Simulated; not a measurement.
**Si₂Cl⁺, quintet in cc-pVDZ: errors against UCCSDT(Q)**

Geometry: that of the Si2Cl, quartet, kept fixed.

| atom | x (Å) | y (Å) | z (Å) |
| --- | --- | --- | --- |
| Cl | 0.0000 | -0.3697 | 1.6350 |
| Si | 0.0000 | 0.8499 | -0.0466 |
| Si | 0.0000 | -0.3832 | -2.0174 |

Basis cc-pVDZ. Correlated methods freeze the noble-gas cores, which leaves 14 electrons in 39 orbitals. R marks a restricted (for open shells ROHF) determinant, U an unrestricted one. Active spaces: valence = (12e, 11o, short of the full valence) chosen from the atoms' valence shells.

Full CI isn't at hand for all of this; UCCSDT(Q) serves as the reference, and is uncertain by about the last step of the cluster series. The frozen core follows each run's orbitals, which can shift R against U totals by a few meV.

For open shells CISD is restricted-active-space CI with the open shells as a complete middle space.

The UHF ⟨S²⟩ is 6.008. The T1 diagnostic (RCCSD) is 0.0387, the largest doubles amplitude (RCCSD) is 0.081 and the T1 diagnostic (UCCSD) is 0.0370.

Problem. From what is known of these methods and the diagnostics, rank them by the size of their error in total energy against UCCSDT(Q) in cc-pVDZ, smallest first (an estimate: the text doesn't fix the numbers).
A. UCCSDT
B. UMP2
C. UHF
D. MRCISD (valence space)
E. RCCSDT(Q)

Solution. E (0.5 kJ/mol), A (2.9 kJ/mol), D (63.0 kJ/mol), B (128.0 kJ/mol), C (737.9 kJ/mol).

All errors are against UCCSDT(Q) in cc-pVDZ. Within each family the higher level lies nearer, as is usual though not guaranteed.

Natural occupations of CASSCF (valence space) about the gap: 1.991 1.985 1.972 1.950 1.022 0.999 0.996 0.979 0.049 0.033; effectively unpaired electrons, Σ n²(2−n)², 4.03.

Timing: 120 timed runs behind this (inputs of 3 atoms) took 0.48 s to 2 min of wall time each (median 4.9 s), on one thread of Intel Xeon 6975P-C. For example: CCSD(T)/cc-pVDZ (14 runs), 3.5 to 52 s each; CCSDT(Q)/cc-pVDZ (14 runs), 27 s to 2 min each. Launch command: `dft run in.yaml --threads 1 --pin off --events-out ev --progress --plain --max-ram 2393MiB`. Each time covers all that its run computed. The hosts were shared with other jobs. The program was a development build.
